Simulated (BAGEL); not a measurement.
**C4H9F (1-fluorobutane) at B3LYP/6-31G(d) (density fitting with cc-pvqz-jkfit, spherical functions)**

What is the energy change on altering one bond length of C4H9F (1-fluorobutane) at B3LYP/6-31G* (density fitting with cc-pvqz-jkfit, spherical functions)? 

Program for the calculation: BAGEL 1.2.2.

5 further runs of the same task are left out: 4 that didn't finish, 1 set aside as unsound or not needed. Runs told in other sessions of the task aren't counted.

## (1) Starting point

The species is C4H9F (14 atoms), meant as a singlet with charge 0. SMILES: `CCCCF`. The shape is that of a PBE0-D4/def2-TZVP optimisation. This is one conformer, not always the lowest.

Bond lengths: C1–C2 1.521 Å, C2–C3 1.524 Å, C3–C4 1.508 Å, C4–F5 1.386 Å, C1–H6 1.092 Å, C1–H7 1.094 Å, C1–H8 1.092 Å, C2–H9 1.094 Å, C2–H10 1.096 Å, C3–H11 1.095 Å, C3–H12 1.094 Å, C4–H13 1.094 Å, C4–H14 1.096 Å. Some angles: C1–C2–C3 114.2°, C2–C3–C4 113.1°, C3–C4–F5 110.1°, C1–C2–H9 109.1°, C1–C2–H10 109.6°, C3–C2–H9 108.3°, C3–C2–H10 109.4°, C2–C1–H6 111.0°, C2–C1–H7 111.0°, C2–C1–H8 112.2°.

## (2) A single-point energy at B3LYP/6-31G(d) (density fitting with cc-pvqz-jkfit, spherical functions)

Input file dft.json:

```json
{ "bagel": [

{
  "title": "molecule",
  "basis": "6-31gs.json",
  "df_basis": "cc-pvqz-jkfit",
  "angstrom": true,
  "geometry": [
    { "atom": "C", "xyz": [   -1.462120,   -0.659550,   -0.456040 ] },
    { "atom": "C", "xyz": [   -0.009050,   -0.512810,   -0.881930 ] },
    { "atom": "C", "xyz": [    0.720660,    0.653560,   -0.225970 ] },
    { "atom": "C", "xyz": [    0.875670,    0.491860,    1.265500 ] },
    { "atom": "F", "xyz": [    1.615220,    1.543050,    1.783150 ] },
    { "atom": "H", "xyz": [   -1.956770,   -1.455360,   -1.017060 ] },
    { "atom": "H", "xyz": [   -2.017560,    0.265850,   -0.633550 ] },
    { "atom": "H", "xyz": [   -1.558110,   -0.903360,    0.604550 ] },
    { "atom": "H", "xyz": [    0.034600,   -0.378220,   -1.966670 ] },
    { "atom": "H", "xyz": [    0.531960,   -1.443270,   -0.673530 ] },
    { "atom": "H", "xyz": [    0.188590,    1.589580,   -0.427380 ] },
    { "atom": "H", "xyz": [    1.719820,    0.755940,   -0.660170 ] },
    { "atom": "H", "xyz": [   -0.088490,    0.489070,    1.781690 ] },
    { "atom": "H", "xyz": [    1.405570,   -0.436330,    1.507400 ] }
  ]
},
{
  "title": "ks",
  "xc_func": "b3lyp"
},
{
  "title": "print",
  "file": "orbitals.molden",
  "orbitals": true
}

]}
```

The basis set 6-31G* is read from a file made from the Basis Set Exchange's data (not shown).

Launch:

```console
$ BAGEL_NUM_THREADS=1 BAGEL dft.json > dft.out
```

The log of the run:

```text
* using 1 threads per process

  ===============================================================
  ===============================================================

  *** Geometry ***

  { "atom" : "C", "xyz" : [     -2.763006,     -1.246369,     -0.861791 ] },
  { "atom" : "C", "xyz" : [     -0.017102,     -0.969070,     -1.666606 ] },
  { "atom" : "C", "xyz" : [      1.361850,      1.235049,     -0.427021 ] },
  { "atom" : "C", "xyz" : [      1.654776,      0.929481,      2.391448 ] },
  { "atom" : "F", "xyz" : [      3.052323,      2.915942,      3.369665 ] },
  { "atom" : "H", "xyz" : [     -3.697759,     -2.750232,     -1.921965 ] },
  { "atom" : "H", "xyz" : [     -3.812636,      0.502384,     -1.197236 ] },
  { "atom" : "H", "xyz" : [     -2.944401,     -1.707103,      1.142434 ] },
  { "atom" : "H", "xyz" : [      0.065385,     -0.714732,     -3.716468 ] },
  { "atom" : "H", "xyz" : [      1.005259,     -2.727385,     -1.272787 ] },
  { "atom" : "H", "xyz" : [      0.356383,      3.003871,     -0.807631 ] },
  { "atom" : "H", "xyz" : [      3.249989,      1.428520,     -1.247540 ] },
  { "atom" : "H", "xyz" : [     -0.167222,      0.924208,      3.366906 ] },
  { "atom" : "H", "xyz" : [      2.656142,     -0.824544,      2.848573 ] },

  Number of auxiliary basis functions:      989

  Since a DF basis is specified, we compute 2- and 3-index integrals:
    o Being stored without compression. Storage requirement is 0.061 GB

  Number of basis functions:       88
  Number of electrons      :       42

    * METHOD: MOLECULE                             1.40

  *** Kohn-Sham DFT ***

    * Removing 28904 points whose weight is below 1.00e-10
    * Grid points: 179780

  === Nuclear Repulsion ===
   185.9619341480

       - DIIS with orbital gradients will be used.

  === KS iteration (b3lyp / 6-31gs.json) ===
      0       -214.54911532          0.14546683           0.77
      1       -142.45788372          0.14253606           0.75
      2       -120.20137269          0.20788436           0.75
      3       -225.84758718          0.15008768           0.74
      4       -238.27672438          0.10557351           0.75
      5       -242.60474310          0.10453559           0.74
      6       -241.92081761          0.10699132           0.72
      7       -131.71844360          0.21642161           0.72
      8       -248.27775752          0.10566593           0.71
      9       -257.23386197          0.02827673           0.71
     10       -257.38103547          0.02277286           0.73
     11       -257.67237232          0.00344368           0.73
     12       -257.67707048          0.00149533           0.77
     13       -257.67819845          0.00028683           0.73
     14       -257.67823425          0.00007738           0.71
     15       -257.67823738          0.00001919           0.72
     16       -257.67823760          0.00000366           0.73
     17       -257.67823760          0.00000153           0.77
     18       -257.67823761          0.00000038           0.76
     19       -257.67823761          0.00000018           0.74
     20       -257.67823761          0.00000002           0.74
     21       -257.67823761          0.00000001           0.73
    * SCF iteration converged.

    * Permanent dipole moment:
           (    0.369880,     0.491545,     0.370764) a.u.

    * METHOD: KS                                  17.70

    * METHOD: PRINT                                0.02

  ===============================================================
```

Wall time 20 s (1 thread of Arm Neoverse V1, shared host); peak memory 0.73 GiB.

## (3) The distorted shape, same level

Input file input.json:

```json
{ "bagel" : [

{
  "title" : "molecule",
  "basis" : "6-31gs.json",
  "df_basis" : "cc-pvqz-jkfit",
  "angstrom" : true,
  "geometry" : [
    { "atom" : "C", "xyz" : [      -1.612030,      -0.674911,      -0.390894 ] },
    { "atom" : "C", "xyz" : [      -0.158960,      -0.528171,      -0.816784 ] },
    { "atom" : "C", "xyz" : [       0.570750,       0.638199,      -0.160824 ] },
    { "atom" : "C", "xyz" : [       0.725760,       0.476499,       1.330646 ] },
    { "atom" : "F", "xyz" : [       1.465310,       1.527689,       1.848296 ] },
    { "atom" : "H", "xyz" : [      -2.106680,      -1.470721,      -0.951914 ] },
    { "atom" : "H", "xyz" : [      -2.167470,       0.250489,      -0.568404 ] },
    { "atom" : "H", "xyz" : [      -1.708020,      -0.918721,       0.669696 ] },
    { "atom" : "H", "xyz" : [      -0.115310,      -0.393581,      -1.901524 ] },
    { "atom" : "H", "xyz" : [       0.382050,      -1.458631,      -0.608384 ] },
    { "atom" : "H", "xyz" : [       0.038680,       1.574219,      -0.362234 ] },
    { "atom" : "H", "xyz" : [       1.719820,       0.755940,      -0.660170 ] },
    { "atom" : "H", "xyz" : [      -0.238400,       0.473709,       1.846836 ] },
    { "atom" : "H", "xyz" : [       1.255660,      -0.451691,       1.572546 ] }
  ]
},

{
  "title" : "ks",
  "xc_func" : "b3lyp"
},

{
  "title" : "print",
  "file" : "orbitals.molden",
  "orbitals" : true
}

]}
```

The basis set 6-31G* is read from a file made from the Basis Set Exchange's data (not shown).

Launch:

```console
$ BAGEL_NUM_THREADS=1 BAGEL input.json > input.out
```

The log of the run:

```text
* using 1 threads per process

  ===============================================================
  ===============================================================

  *** Geometry ***

  { "atom" : "C", "xyz" : [     -3.046295,     -1.275397,     -0.738683 ] },
  { "atom" : "C", "xyz" : [     -0.300391,     -0.998099,     -1.543498 ] },
  { "atom" : "C", "xyz" : [      1.078561,      1.206021,     -0.303913 ] },
  { "atom" : "C", "xyz" : [      1.371488,      0.900453,      2.514557 ] },
  { "atom" : "F", "xyz" : [      2.769035,      2.886914,      3.492773 ] },
  { "atom" : "H", "xyz" : [     -3.981048,     -2.779260,     -1.798857 ] },
  { "atom" : "H", "xyz" : [     -4.095925,      0.473356,     -1.074128 ] },
  { "atom" : "H", "xyz" : [     -3.227690,     -1.736131,      1.265542 ] },
  { "atom" : "H", "xyz" : [     -0.217904,     -0.743760,     -3.593360 ] },
  { "atom" : "H", "xyz" : [      0.721970,     -2.756413,     -1.149679 ] },
  { "atom" : "H", "xyz" : [      0.073095,      2.974843,     -0.684523 ] },
  { "atom" : "H", "xyz" : [      3.249989,      1.428520,     -1.247540 ] },
  { "atom" : "H", "xyz" : [     -0.450511,      0.895180,      3.490014 ] },
  { "atom" : "H", "xyz" : [      2.372854,     -0.853572,      2.971681 ] },

  Number of auxiliary basis functions:      989

  Since a DF basis is specified, we compute 2- and 3-index integrals:
    o Being stored without compression. Storage requirement is 0.061 GB

  Number of basis functions:       88
  Number of electrons      :       42

    * METHOD: MOLECULE                             1.34

  *** Kohn-Sham DFT ***

    * Removing 28706 points whose weight is below 1.00e-10
    * Grid points: 179978

  === Nuclear Repulsion ===
   185.2705909766

       - DIIS with orbital gradients will be used.

  === KS iteration (b3lyp / 6-31gs.json) ===
      0       -214.35332555          0.14466665           0.77
      1       -142.94339091          0.14180719           0.72
      2       -119.18701535          0.21766611           0.71
      3       -224.34651558          0.15474266           0.72
      4       -233.48400940          0.12507292           0.70
      5       -242.29116539          0.09888034           0.72
      6       -242.19943734          0.11510436           0.73
      7       -131.95184087          0.21811126           0.70
      8       -242.85903979          0.11172727           0.72
      9       -257.55892682          0.01380965           0.79
     10       -257.58155637          0.01236111           0.74
     11       -257.66307081          0.00270315           0.73
     12       -257.66638465          0.00092543           0.70
     13       -257.66680377          0.00028742           0.70
     14       -257.66684433          0.00007054           0.71
     15       -257.66684673          0.00002150           0.72
     16       -257.66684696          0.00000680           0.72
     17       -257.66684698          0.00000216           0.74
     18       -257.66684698          0.00000106           0.72
     19       -257.66684698          0.00000028           0.73
     20       -257.66684698          0.00000009           0.74
     21       -257.66684698          0.00000002           0.73
     22       -257.66684698          0.00000001           0.76
     23       -257.66684698          0.00000000           0.73
    * SCF iteration converged.

    * Permanent dipole moment:
           (    0.430037,     0.508185,     0.345406) a.u.

    * METHOD: KS                                  18.90

    * METHOD: PRINT                                0.02

  ===============================================================
```

It took 20 s on 1 thread of Arm Neoverse V1, shared host; peak memory 0.73 GiB.

## (4) What came out

Level: B3LYP/6-31G* (density fitting with cc-pvqz-jkfit, spherical functions).

| quantity | value |
| --- | --- |
| first shape: total energy | -257.67824 Eh |
| first shape: dipole moment | 1.83 D |
| first shape: HOMO energy | -8.42 eV |
| first shape: LUMO energy | 2.24 eV |
| first shape: HOMO–LUMO gap | 10.66 eV |
| distorted shape: total energy | -257.66685 Eh |
| distorted shape: dipole moment | 1.91 D |
| distorted shape: HOMO energy | -8.42 eV |
| distorted shape: LUMO energy | 1.98 eV |
| distorted shape: HOMO–LUMO gap | 10.40 eV |
| energy change with the C3–H12 bond stretched from 1.094 to 1.258 Å | 0.310 eV |

In words: With the C3–H12 bond stretched from 1.094 to 1.258 Å the energy rises by 0.31 eV (7.1 kcal/mol). The first shape isn't relaxed at this level, so the change isn't measured from a minimum.
